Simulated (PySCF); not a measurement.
Species: C₅HN.
Cartesian coordinates in Å at the GFN2-xTB level; atoms count from 1:
```xyz
7
C5HN angstrom
C     -2.526    0.391    0.141
C     -1.333    0.207    0.133
C      0.001    0.001    0.124
C      1.203   -0.184    0.117
C      2.542   -0.392    0.108
N      3.679   -0.571    0.102
H     -3.562    0.553    0.148
```

Theory: PySCF, delta-SCF UKS SCAN, pcX-2 on the ionised atom, pcseg-1 elsewhere, spin-free X2C. Each 1s hole has a ground state of its own, since the core basis sits on the ionised atom alone.

| ionised atom | basis functions | E(ground) (Eh) | E(ionised) (Eh) |
| --- | --- | --- | --- |
| C1 | 120 | -245.68378 | -234.97994 |
| C4 | 120 | -245.68596 | -234.95410 |
| C5 | 120 | -245.68658 | -234.92710 |
| N6 | 120 | -245.69134 | -230.80632 |

Q: What are the 1s binding energies?

A: E(ionised) − E(ground), at 27.2114 eV a hartree:

```tsv
atom	environment	difference (Eh)	binding energy (eV)
C1	terminal alkyne carbon	10.70384	291.27
C4	alkyne carbon	10.73186	292.03
C5	nitrile carbon	10.75948	292.78
N6	nitrile nitrogen	14.88502	405.04
```

Q: How much do the ground-state energies differ, and what would follow from using one of them for all holes?

A: They run from -245.6913 Eh (core basis on N6) to -245.6838 Eh (on C1), 0.0075 Eh or 0.20 eV apart, for one and the same state in different bases and grids. Pairing the ion of C1 with the ground state of N6 would put its binding energy 0.20 eV too high.

Only 1s holes are shown. Spin contamination (⟨S²⟩ against 0.75 for a pure doublet) is marked for C 1s of C1 (0.96), C 1s of C4 (0.96), C 1s of C5 (0.99) and N 1s of N6 (0.90), which makes these values less certain. Geometry: GFN2-xTB; no solvent, vibrations or thermal averaging.

Time: 21 s of wall time. Hardware: one thread, Arm Neoverse V1, shared host.
